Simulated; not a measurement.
The input, for the program:

```yaml
crystal:
  periodic: [false, false, false]
  atoms:
    - {symbol: Sn, position_ang: [0.000000, -0.018486, 0.007045]}
    - {symbol: H, position_ang: [0.000000, 1.333806, -2.319495]}
    - {symbol: H, position_ang: [0.000000, 0.843358, 1.489798]}
basis:
  gaussian: {orbitals: def2-SVP}
magnetization: {spin_polarized: false, initial_magnetization: 2}
correlation: {method: mp2, frozen_orbitals: {Sn: 20}}
scf: {lower_state_search: off}
output: {forces: true}
```

```sh
$ dft run in.yaml --threads 1 --pin off --events-out ev --progress --plain --max-ram 2393MiB
```

(1) One thing in this input was set wrong on purpose, beside settings that are merely unusual. What is the gravest fault, and what does the program do?

Results:

(1) Wrong frozen-orbital counts. How the run ends: refused.
```
these checks for a lower state are left out or cut short: starts, cluster_reference, orbital_swaps, neighbouring_geometries, increment
Error: "frozen_orbitals" has no count for H
```

Run time: the MP2/def2-SVP run behind this (3 atoms in its input) lasted 0.06 s of wall time on one thread of Intel Xeon Platinum 8259CL. The host was shared, so the time is rough. The program was a development build.
